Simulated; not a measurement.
Species: sum formula AlN₂H₅ (charge 0, singlet). SMILES: [NH2][AlH][NH2]
Structure (B3LYP-D3(BJ)/def2-TZVP minimum search):
```xyz
8

N      1.4891    -0.4432     0.3307
Al     0.0168     0.4821    -0.0152
N     -1.5170    -0.3587    -0.3054
H      1.5647    -1.4464     0.3856
H      2.3869    -0.0195     0.5032
H      0.0715     2.0535    -0.0648
H     -2.3836     0.1147    -0.5062
H     -1.6623    -1.3557    -0.2972
```
Charge 0, spin multiplicity 1.


Wanted: enthalpy of formation at 298 K (from the atomisation energy, B3LYP-D3(BJ)/def2-TZVP harmonic zero-point and thermal terms from the program, and the atoms' enthalpies of formation in the G2/97 table; no spin-orbit terms, and no core term in the frozen-core levels), in kcal/mol. Correlated levels leave the core frozen unless marked. Open shells are spin-unrestricted. Spin-orbit coupling is left out. No relativistic terms. The coupled-cluster limit lacks core correlation, which all-electron functionals hold. Basis-set limits of correlation are two-point, X^-3; Hartree-Fock from the larger set (for Q and 5 zeta extrapolated as (X+1)exp(-9√X)). [CCSD(T)-MP2]/basis is that difference in the basis named.

```json
[
 {"level": "HF/6-31G", "program": "unnamed code", "enthalpy of formation at 298 K (kcal/mol)": "213.3"},
 {"level": "PBE0/def2-TZVPD", "program": "unnamed code", "enthalpy of formation at 298 K (kcal/mol)": "-22.7"},
 {"level": "BHLYP-D4/def2-TZVPD", "program": "unnamed code + dftd4", "enthalpy of formation at 298 K (kcal/mol)": "-15.3"},
 {"level": "MP2/6-31G", "program": "unnamed code", "enthalpy of formation at 298 K (kcal/mol)": "95.4"},
 {"level": "CCSD/CBS(aug-cc-pV(T+d)Z,aug-cc-pV(Q+d)Z)", "program": "unnamed code", "enthalpy of formation at 298 K (kcal/mol)": "-24.5"},
 {"level": "CCSD(T)/6-31G", "program": "unnamed code", "enthalpy of formation at 298 K (kcal/mol)": "94.1"},
 {"level": "CCSD(T)/cc-pV(T+d)Z", "program": "unnamed code", "enthalpy of formation at 298 K (kcal/mol)": "-11.7"},
 {"level": "RI-MP2/CBS(cc-pV(T+d)Z,cc-pV(Q+d)Z)+[CCSD(T)-MP2]/cc-pV(Q+d)Z", "program": "unnamed code", "enthalpy of formation at 298 K (kcal/mol)": "-34.2"},
 {"level": "CCSD(T)/CBS(aug-cc-pV(T+d)Z,aug-cc-pV(Q+d)Z)", "program": "unnamed code", "enthalpy of formation at 298 K (kcal/mol)": "-34.4"},
 {"level": "CCSD(T)/CBS(cc-pV(Q+d)Z,cc-pV(5+d)Z)", "program": "unnamed code", "enthalpy of formation at 298 K (kcal/mol)": "-33.7"}
]
```
